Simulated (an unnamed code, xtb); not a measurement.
**CH5FNO2+: 3 structures ranked**

3 gas-phase structures of CH5FNO2+, found in a search over its isomers (lower ones may exist). Each was relaxed with GFN2-xTB; where two conformers were screened, the lower at r2SCAN-D4/def2-SVP is listed:

A. `O[NH2+][C@H](O)F`, a singlet
B. `[NH3+]C(O)(O)F`, a singlet
C. `[NH3+]O[C@H](O)F`, a singlet

Question: Estimate their order in r2SCAN-D4/def2-SVP energy at these geometries, lowest first.

Answer: Calculated order at r2SCAN-D4/def2-SVP: B (0.0), C (216.2), A (242.0) kJ/mol.

Energies above the lowest of each column, in kJ/mol; the last columns are at B3LYP-D3(BJ)/def2-SVP geometries:

| structure | GFN2-xTB | HF/STO-3G | r2SCAN-D4/def2-SVP | B3LYP-D3(BJ)/def2-SVP | CCSD(T)/def2-SVP + ΔMP2/def2-TZVPP |
| --- | --- | --- | --- | --- | --- |
| B | 0.0 | 0.0 | 0.0 | 0.0 | 0.0 |
| C | 191.7 | 113.1 | 216.2 | 212.7 | 209.2 |
| A | 223.0 | 154.2 | 242.0 | 235.5 | 229.9 |

Every level run on B puts it lowest or level with the lowest. Some further structures that were screened fall inside this span and aren't listed. Flexible structures stand in one conformer each, not always the lowest. ΔMP2 is the change of the MP2 energy from the smaller to the larger basis.

Programs: unnamed code, xtb 6.7.1.

Wall time of the runs with 10 atoms in the input: unnamed code (18 runs), 0.14 to 84 s each. They ran on 2 threads of Arm Neoverse V1. The times give a sense of scale. The hosts were shared, and the unnamed code was a development build.
